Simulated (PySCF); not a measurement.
# C3H5FS2: runs on many settings, part 2 of 2

PySCF 2.14.0. Atoms count from 0. Earlier steps stand in the parts before.

## (6) Spin-spin couplings: CAM-B3LYP/def2-SVPD

Job settings and geometry (Å):

```
{"job": {"kind": "j", "xc": "CAM-B3LYP", "basis": "def2-SVPD", "scf": {"aux": "def2-qzvpp-jkfit"}}, "charge": 0, "multiplicity": 1}
F      2.001357    -1.248803    -0.081946
C      1.606979     0.038909     0.132606
S      0.735664     0.674018    -1.339322
C     -0.964112     0.478006    -0.674238
C     -0.913436    -0.423219     0.538574
S      0.497007     0.123583     1.554157
H      2.504131     0.633366     0.315576
H     -1.579859     0.057046    -1.467387
H     -1.324134     1.473540    -0.414162
H     -1.812739    -0.337920     1.144800
H     -0.745434    -1.465856     0.265379
```

Level: CAM-B3LYP/def2-SVPD indirect spin-spin coupling, non-relativistic, gas phase.

The log of the run:

```text
final grid: 95584 points
cycle   1  E = -1013.0119668687  dE =  8.623e-01  |g| = 5.613e-01  |ddm| = 4.216e+00
cycle   2  E = -1012.9854399381  dE =  2.653e-02  |g| = 7.375e-01  |ddm| = 1.261e+00
cycle   3  E = -1013.0835348242  dE = -9.809e-02  |g| = 4.193e-02  |ddm| = 6.794e-01
cycle   4  E = -1013.0839148554  dE = -3.800e-04  |g| = 2.609e-02  |ddm| = 1.129e-01
cycle   5  E = -1013.0840731942  dE = -1.583e-04  |g| = 7.913e-03  |ddm| = 4.032e-02
cycle   6  E = -1013.0840893700  dE = -1.618e-05  |g| = 1.505e-03  |ddm| = 1.409e-02
cycle   7  E = -1013.0840902685  dE = -8.985e-07  |g| = 4.626e-04  |ddm| = 4.169e-03
cycle   8  E = -1013.0840903521  dE = -8.366e-08  |g| = 1.617e-04  |ddm| = 1.396e-03
cycle   9  E = -1013.0840903598  dE = -7.667e-09  |g| = 5.745e-05  |ddm| = 3.347e-04
cycle  10  E = -1013.0840903608  dE = -1.026e-09  |g| = 1.733e-05  |ddm| = 1.296e-04
cycle  11  E = -1013.0840903609  dE = -1.123e-10  |g| = 3.623e-06  |ddm| = 4.793e-05
converged SCF energy = -1013.0840903609

Indirect spin-spin couplings (Hz)
  i      j    bonds     total        FC       PSO       DSO        SD
  0 F    1 C    1   -410.494  -420.438    -0.677     1.122     9.500
  0 F    2 S    2     33.820    22.443     5.543     0.001     5.833
  0 F    3 C    3     -1.862    -1.367    -0.174    -0.135    -0.186
  0 F    4 C    3     -2.907    -2.294    -0.642     0.065    -0.036
  0 F    5 S    2     22.202    13.918     2.975    -0.002     5.311
  0 F    6 H    2     73.691    73.344     3.550    -0.539    -2.664
  0 F    7 H    4      1.790     2.108     0.700    -0.794    -0.224
  0 F    8 H    4     11.072    11.585     1.135    -1.533    -0.115
  0 F    9 H    4     -1.436    -0.643     0.725    -1.308    -0.210
  0 F   10 H    4      2.070     1.880    -0.986     1.260    -0.084
  1 C    2 S    1    -18.676   -16.914    -1.827     0.065         -
  1 C    3 C    2      0.176     0.241    -0.121     0.056         -
  1 C    4 C    2      2.162     2.286    -0.211     0.087         -
  1 C    5 S    1    -18.585   -16.453    -2.197     0.065         -
  1 C    6 H    1    229.404   228.261    -0.299     1.442         -
  1 C    7 H    3      4.135     4.349     0.088    -0.301         -
  1 C    8 H    3      0.036     0.115     0.042    -0.121         -
  1 C    9 H    3     11.321    11.567     0.143    -0.389         -
  1 C   10 H    3      1.884     1.890    -0.233     0.227         -
  2 S    3 C    1    -11.074   -12.238     1.117     0.047         -
  2 S    4 C    2     -0.813    -0.350    -0.471     0.008         -
  2 S    6 H    2      4.987     5.404    -0.409    -0.008         -
  2 S    7 H    2      3.905     3.771     0.152    -0.017         -
  2 S    8 H    2      1.122     1.287    -0.152    -0.013         -
  2 S    9 H    3      1.579     1.662     0.034    -0.117         -
  2 S   10 H    3      0.263     0.324    -0.056    -0.005         -
  3 C    4 C    1     82.834    83.442    -0.877     0.269         -
  3 C    5 S    2     -0.162     0.471    -0.642     0.009         -
  3 C    6 H    3      5.905     6.084     0.204    -0.383         -
  3 C    7 H    1    182.663   181.236     0.441     0.985         -
  3 C    8 H    1    185.814   184.388     0.407     1.019         -
  3 C    9 H    2     -3.826    -3.912     0.128    -0.043         -
  3 C   10 H    2     -4.770    -4.732    -0.045     0.008         -
  4 C    5 S    1    -10.600   -11.372     0.724     0.048         -
  4 C    6 H    3      6.309     6.506     0.253    -0.450         -
  4 C    7 H    2     -4.242    -4.344     0.131    -0.029         -
  4 C    8 H    2     -6.247    -6.225    -0.019    -0.003         -
  4 C    9 H    1    180.457   178.993     0.456     1.008         -
  4 C   10 H    1    185.589   184.150     0.356     1.083         -
  5 S    6 H    2      5.220     5.636    -0.405    -0.010         -
  5 S    7 H    3      2.078     2.241    -0.045    -0.119         -
  5 S    8 H    3      0.008     0.163    -0.159     0.004         -
  5 S    9 H    2      4.657     4.431     0.245    -0.019         -
  5 S   10 H    2     -0.287    -0.146    -0.129    -0.012         -
  6 H    7 H    4     -1.038    -0.173     1.193    -2.058         -
  6 H    8 H    4     -0.854    -0.343     0.633    -1.144         -
  6 H    9 H    4     -0.838     0.033     1.221    -2.091         -
  6 H   10 H    4     -1.163    -0.455     1.140    -1.849         -
  7 H    8 H    2    -10.105   -10.039     1.942    -2.007         -
  7 H    9 H    3      1.241     1.236     0.776    -0.771         -
  7 H   10 H    3      4.022     3.641     0.112     0.269         -
  8 H    9 H    3      4.089     3.711     0.170     0.208         -
  8 H   10 H    3      9.768    10.390     1.855    -2.477         -
  9 H   10 H    2    -11.391   -11.351     1.858    -1.897         -
```

Wall time 42 s (1 thread of Arm Neoverse V2, shared host); peak memory 0.9 GiB.

The basis is not made for couplings: without tight functions at the nuclei these values are rough.

Key values: J(F0,C1) -410.5 Hz, J(C1,H6) 229.4 Hz, J(C3,H7) 184.1 Hz (means over like pairs).

## (7) Run by run: spin-spin couplings

Couplings (Hz), each a mean over the pairs like the one named, with basis size and wall time:

| run | F0–C1 | C1–H6 | C3–H8 | C3–H7 | C3–C4 | F0–H6 | F0–S2 | functions | time |
| --- | --- | --- | --- | --- | --- | --- | --- | --- | --- |
| B97-D/pcSseg-1 | -296.1 | 179.4 | 147.1 | 149.8 | 46.3 | 49.7 | 30.5 | 141 | 16 s |
| wB97X-D/def2-SVP | -348.5 | 226.3 | 174.2 | 172.0 | 82.5 | 70.1 | 32.7 | 117 | 20 s |
| CAM-B3LYP/def2-SVPD | -410.5 | 229.4 | 183.1 | 184.1 | 82.8 | 73.7 | 28.0 | 177 | 42 s |

## (8) Results

The summary covers parts 1 to 2.

| quantity | value |
| --- | --- |
| largest coupling of the table (B97-D/pcSseg-1) | 1J(F,C) F0–C1, -296.1 Hz |
| range of J(F0,C1), mean over like pairs | -410.5 to -296.1 Hz |
| property runs in this session | 5, of which 1 failed and 1 gave unsound results |

What this shows: Single values in the summary come from the first sound run of each kind (B97-D/pcSseg-1), which need not be the best level. Of the pairs tabulated at B97-D/pcSseg-1, F0–C1 couples most strongly (-296.1 Hz; Fermi contact -294.6 Hz). Couplings across rotatable bonds belong to this one conformer; where others are populated, the observed values are averages. The coupling F0–C1, as a mean over pairs of its kind, runs from -410.5 Hz (CAM-B3LYP/def2-SVPD) to -296.1 Hz (B97-D/pcSseg-1). Couplings from bases without tight functions are rough.
